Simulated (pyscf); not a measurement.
A first-order saddle from PySCF, ωB97X-D3(BJ)/def2-SVP:

```
B
H 1 1.2018
H 1 1.2060 2 126.45
H 1 1.2645 2 108.80 3 -126.33
H 4 1.1796 1 63.04 2 -113.05
P 5 1.7413 4 150.94 1 -10.52
H 6 1.4168 5 119.87 4 11.65
H 6 1.4226 7 94.50 1 -96.89
```
Charge 0, spin multiplicity 1.

Surface: singlet, charge 0. Lowest wavenumbers (cm⁻¹): 833i, 172, 470, 554, 778.

### Question
What reaction is this the transition state of?

### Answer
H₂B–PH₂ (SMILES BP) + H₂ (SMILES [H][H]) <-> PH₃ (SMILES P) + BH₃ (SMILES B), a four-centre exchange read from left to right: B–P, H–H broken and H–P, B–H formed. At ωB97M-D3(BJ)/def2-TZVP it lies +45.3 kJ/mol from the left side and +33.8 kJ/mol from the right (each side as separated species at their lowest minima found). The products may also form a dative adduct at BH₃; it and routes through it were not searched. At the saddle there is also a short B–H contact that neither side keeps. One saddle was located; it need not be the lowest between these sides.
